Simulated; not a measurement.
Input:

Input:
```yaml
crystal:
  periodic: [false, false, false]
  atoms:
    - {symbol: O, position_ang: [-0.12772971, -0.12310551, 1.32424015]}
    - {symbol: C, position_ang: [-0.00559836, -0.01303083, 0.05921981]}
    - {symbol: C, position_ang: [0.07681222, 1.30130937, -0.59224654]}
    - {symbol: C, position_ang: [0.05130217, -1.27018044, -0.69032725]}
    - {symbol: H, position_ang: [-0.25717763, 2.12014548, 0.04404421]}
    - {symbol: H, position_ang: [0.28337974, -2.11713039, -0.04931489]}
    - {symbol: H, position_ang: [-0.47151742, 1.29428595, -1.53586417]}
    - {symbol: H, position_ang: [1.13164237, 1.46417555, -0.85506132]}
    - {symbol: H, position_ang: [0.74230290, -1.18907807, -1.53062019]}
    - {symbol: H, position_ang: [-0.94637008, -1.42304853, -1.12830401]}
    - {symbol: H, position_ang: [-0.19551848, 0.72690564, 1.80132319]}
basis:
  gaussian:
    orbitals: def2-TZVPD
hamiltonian:
  xc: {name: B97M-V}
total_charge: 1
output: {forces: true}
```

Which total energy does the run end on?

-193.53598 Eh (B97M-V/def2-TZVPD). The basis has 214 functions.

It need not be the lowest isomer of its formula.
